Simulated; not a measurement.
Pulling on the Cl1–H2 bond in HCl (multiplicity 1 held). Energies count from the point at 1.282 Å.


Restricted levels (R-, RO-) in cc, def2 and unpolarised 6-31G sets keep to the state of the molecule at rest. Unrestricted levels (U-) break spin symmetry where that is lower. Active spaces are followed from rest. Curves can end on different states.

Cores are frozen in the correlated methods.

Codes used: the program with Gaussian orbitals.

| level | energy at R = 5.128 Å (kcal/mol) |
|---|---|
| U-HF/cc-pV(T+d)Z | 76.80 |
| U-B3LYP/cc-pV(T+d)Z | 104.88 |
| R-wB97X-V/cc-pV(T+d)Z | ? |
| U-wB97X-V/cc-pV(T+d)Z | 105.97 |
| R-MP2/cc-pV(T+d)Z | ? |
| U-CCSD/cc-pV(T+d)Z | 103.07 |
| R-CCSDT/cc-pV(T+d)Z | 105.11 |
| FIC-MRCISD on CASSCF(8,5)/cc-pV(T+d)Z | 102.90 |
| FIC-MRCISD+Q on CASSCF(8,5)/cc-pV(T+d)Z | 103.99 |

Q: Fill in the missing entries.

A: 
- R-wB97X-V/cc-pV(T+d)Z, energy at R = 5.128 Å (kcal/mol): 192.18
- R-MP2/cc-pV(T+d)Z, energy at R = 5.128 Å (kcal/mol): 95.04

This far out a closed-shell reference fails: R-wB97X-V ends far too high, R-MP2 is pulled down by a second-order correction that diverges as the bond breaks, and restricted coupled cluster can end too high or turn over (though R-CCSDT here lies near the multireference values); such behaviour is a failure of the method, not the bond's true energy.

Doubts at one or more of the structures used: a spin-contaminated determinant (U-HF/cc-pV(T+d)Z, U-B3LYP/cc-pV(T+d)Z, U-wB97X-V/cc-pV(T+d)Z, U-CCSD/cc-pV(T+d)Z); a restricted determinant that unrestricted orbitals would lower (R-wB97X-V/cc-pV(T+d)Z, R-MP2/cc-pV(T+d)Z, R-CCSDT/cc-pV(T+d)Z); other coupled-cluster roots lie near (R-CCSDT/cc-pV(T+d)Z); T1 above 0.05 (R-CCSDT/cc-pV(T+d)Z).
